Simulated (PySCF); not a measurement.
## Calibrating a computed adiabatic ionisation energy

These are calculated values, ωB97X-D3(BJ)/ma-def2-TZVP in PySCF (grid level 2) at geometries from PBE0-D3(BJ)/def2-SVP. The prefix ma- adds one diffuse s and one diffuse p function on all atoms but H. Zero-point energies come from unscaled PBE0-D3(BJ)/def2-SVP harmonic frequencies.

| molecule | computed / eV | measured / eV |
| --- | --- | --- |
| `CN1CC1` (C3H7N) | 8.54 | 8.70 |
| pyrazole, `c1cn[nH]c1` (C3H4N2) | 9.19 | 9.27 |
| N-methylformamide, `CNC=O` (C2H5NO) | 9.76 | 9.83 |
| isoxazole, `c1cnoc1` (C3H3NO) | 9.89 | ? |
| propiolamide, `C#CC(N)=O` (C3H3NO) | 9.95 | 9.85 |
| `CC#N` (C2H3N) | 11.97 | 12.20 |

Task: Fit a straight line to the complete rows and predict the measured value of isoxazole, `c1cnoc1` (C3H3NO).

Result: measured = -0.201 + 1.029·computed (5 points, rms 0.11 eV, correlation 0.996). At 9.89 this gives 9.98 eV; the measured value is 10.00 eV, so the fit is off by 0.02.

Measured values: NIST Chemistry WebBook, evaluated or the median of agreeing entries.

(isoxazole) Run with `OMP_NUM_THREADS=1 python redox_run.py task.json out` on 1 thread of Arm Neoverse V1, a shared host. Structures, frequencies and single points: 4.5 min of wall time.
